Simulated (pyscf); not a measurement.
PySCF, gas phase, ωB97X-D3(BJ)/def2-SVP geometries.

Estimate the classical barrier height and the reaction energy of F–SiH₂–C(F)(F)–F (SMILES F[SiH2]C(F)(F)F) + HO–SiH₃ (SMILES O[SiH3]) -> F–C(F)(F)–SiH₂–O–SiH₃ (SMILES FC(F)(F)[SiH2]O[SiH3]) + HF (SMILES F) at ωB97M-D3(BJ)/def2-TZVP. The step runs on the singlet surface, breaks F–Si, H–O and forms O–Si, F–H; take the separated reactants as zero.

ΔE‡ = 70.9 kJ/mol, ΔE = +18.4 kJ/mol. Zero-point energy shifts the barrier by -0.7 kJ/mol. It is a four-centre exchange, with an imaginary mode of 713i cm⁻¹. On the reactant side the descent ends in a complex (not fully relaxed), 18.8 kJ/mol under the separated species and 85.2 kJ/mol under the saddle at ωB97X-D3(BJ)/def2-TZVP. On the product side the descent ends in a complex, 20.2 kJ/mol under the separated species and 75.2 kJ/mol under the saddle at ωB97X-D3(BJ)/def2-TZVP. F–SiH₂–C(F)(F)–F lies 385.4 kJ/mol over its isomer F–CH₂–Si(F)(F)–F (electronic energy, ωB97M-D3(BJ)/def2-TZVP). F–C(F)(F)–SiH₂–O–SiH₃ lies 167.7 kJ/mol over its isomer F–CH(F)–SiH(F)–O–SiH₃ (electronic energy, ωB97M-D3(BJ)/def2-TZVP). One saddle was located; it need not be the lowest between these sides.
